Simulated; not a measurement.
Q: Name a neutral molecule of C, F, O and H with size of the dipole moment (ωB97M-V/def2-TZVPP) between 0.90 and 1.20 D and HOMO–LUMO gap (ωB97M-V/def2-TZVPP) between 12.60 and 12.90 eV (PBE0-D4/def2-TZVP geometry).

A: `FC1COC1` (1.11 D, 12.89 eV). Other molecules can fit too; these were computed, each in one conformer that needn't be the lowest.

Wall-clock time of a run on this molecule: PBE0-D4/def2-TZVP relaxation, 18 s. It ran on 4 threads of Arm Neoverse V2. Shared host; development build.
